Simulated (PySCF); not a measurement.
Species: C₃H₅FS.
Atom-mapped SMILES: `[CH3:1][C@@:2]1([F:3])[CH2:4][S:5]1` (hydrogens: H6, H7, H8 on C1; H9, H10 on C4)

The same species was optimised twice, with GFN2-xTB and with PBE0-D3(BJ)/def2-SVP (PySCF), and the same property calculations (PySCF, gas phase) were run on both structures.

| coordinate | GFN2-xTB | PBE0-D3(BJ)/def2-SVP | change |
| --- | --- | --- | --- |
| C4–H9 (Å) | 1.081 | 1.096 | +0.015 |
| C4–H10 (Å) | 1.082 | 1.095 | +0.013 |
| C1–H7 (Å) | 1.090 | 1.102 | +0.012 |
| C1–H6 (Å) | 1.086 | 1.097 | +0.011 |
| C1–H8 (Å) | 1.088 | 1.099 | +0.011 |
| C4–S5 (Å) | 1.810 | 1.821 | +0.011 |
| C2–F3 (Å) | 1.363 | 1.356 | -0.007 |
| C2–C4 (Å) | 1.480 | 1.473 | -0.007 |
| C2–S5 (Å) | 1.808 | 1.811 | +0.003 |
| C1–C2 (Å) | 1.501 | 1.498 | -0.003 |
| C2–C4–H10 (°) | 117.8 | 116.3 | -1.5 |
| C2–C1–H6 (°) | 109.9 | 110.6 | +0.7 |
| C1–C2–F3 (°) | 111.7 | 111.0 | -0.7 |
| F3–C2–S5 (°) | 114.8 | 115.4 | +0.6 |
| C1–C2–S5 (°) | 119.0 | 119.6 | +0.6 |
| S5–C4–H10 (°) | 114.9 | 115.5 | +0.6 |
| S5–C4–H9 (°) | 115.6 | 116.2 | +0.6 |
| C4–C2–S5 (°) | 65.9 | 66.4 | +0.5 |

Rotational constants: A = 5981, B = 3522, C = 3101 MHz (GFN2-xTB) against A = 6022, B = 3499, C = 3097 MHz (PBE0-D3(BJ)/def2-SVP). Point groups within 0.08 Å: C1 and C1.

On the GFN2-xTB structure: lowest singlet, TDDFT (eV) 4.92 [CAM-B3LYP/def2-SVPD]; lowest triplet, Tamm–Dancoff (eV) 4.49 [CAM-B3LYP/def2-SVPD]; isotropic polarisability (au) 55.8 [CAM-B3LYP/def2-SVPD]; HOMO (eV) -8.31 [CAM-B3LYP/def2-SVPD]; LUMO (eV) 0.73 [CAM-B3LYP/def2-SVPD]; dipole (D) 2.29 [CAM-B3LYP/def2-SVPD]; C1s of C1 (eV) 291.37 [delta-SCF UKS SCAN, pcX-2 on the ionised atom, pcseg-1 elsewhere, spin-free X2C]; C1s of C2 (eV) 293.95 [delta-SCF UKS SCAN, pcX-2 on the ionised atom, pcseg-1 elsewhere, spin-free X2C]; F1s of F3 (eV) 692.70 [delta-SCF UKS SCAN, pcX-2 on the ionised atom, pcseg-1 elsewhere, spin-free X2C]; C1s of C4 (eV) 291.76 [delta-SCF UKS SCAN, pcX-2 on the ionised atom, pcseg-1 elsewhere, spin-free X2C]; S1s of S5 (eV) 2477.01 [delta-SCF UKS SCAN, pcX-2 on the ionised atom, pcseg-1 elsewhere, spin-free X2C]; S2p of S5 (eV) 169.67 [delta-SCF UKS SCAN, pcX-2 on the ionised atom, pcseg-1 elsewhere, spin-free X2C].

**Question.** What do these properties become on the PBE0-D3(BJ)/def2-SVP structure?

**Answer.** 
```
                                    property                                                                            level  on GFN2-xTB  on PBE0-D3(BJ)/def2-SVP  change
                  lowest singlet, TDDFT (eV)                                                              CAM-B3LYP/def2-SVPD         4.92                     4.90   -0.02
           lowest triplet, Tamm–Dancoff (eV)                                                              CAM-B3LYP/def2-SVPD         4.49                     4.46   -0.03
               isotropic polarisability (au)                                                              CAM-B3LYP/def2-SVPD         55.8                     56.3    +0.5
                                   HOMO (eV)                                                              CAM-B3LYP/def2-SVPD        -8.31                    -8.33   -0.02
                                   LUMO (eV)                                                              CAM-B3LYP/def2-SVPD         0.73                     0.69   -0.04
                                  dipole (D)                                                              CAM-B3LYP/def2-SVPD         2.29                     2.27   -0.02
energy, GFN2-xTB geometry as zero (kcal/mol)                                                              CAM-B3LYP/def2-SVPD          0.0                     -0.4    -0.4
                              C1s of C1 (eV)  delta-SCF UKS SCAN, pcX-2 on the ionised atom, pcseg-1 elsewhere, spin-free X2C       291.37                   291.40   +0.03
                              C1s of C2 (eV)  delta-SCF UKS SCAN, pcX-2 on the ionised atom, pcseg-1 elsewhere, spin-free X2C       293.95                   293.94   -0.01
                              F1s of F3 (eV)  delta-SCF UKS SCAN, pcX-2 on the ionised atom, pcseg-1 elsewhere, spin-free X2C       692.70                   692.75   +0.05
                              C1s of C4 (eV)  delta-SCF UKS SCAN, pcX-2 on the ionised atom, pcseg-1 elsewhere, spin-free X2C       291.76                   291.78   +0.02
                              S1s of S5 (eV)  delta-SCF UKS SCAN, pcX-2 on the ionised atom, pcseg-1 elsewhere, spin-free X2C      2477.01                  2477.03   +0.02
                              S2p of S5 (eV)  delta-SCF UKS SCAN, pcX-2 on the ionised atom, pcseg-1 elsewhere, spin-free X2C       169.67                   169.67    0.00
```

The heavy atoms differ by 0.010 Å rms after alignment. Among all bonds C4–H9 changes most (+0.015 Å). Changes are differences of the printed values. Neither structure is proved a minimum here.

Timing: 5 timed runs behind this (inputs of 10 atoms) needed 29 to 74 s of wall time each (median 41 s), on one thread of Arm Neoverse N1 (where recorded). For example: TDDFT CAM-B3LYP/def2-SVPD (2 runs), 29 to 41 s each; PBE0-D3(BJ)/def2-SVP geometry optimisation, 38 s. This isn't a like-for-like benchmark. Some hosts were shared with other jobs, which can slow a run.
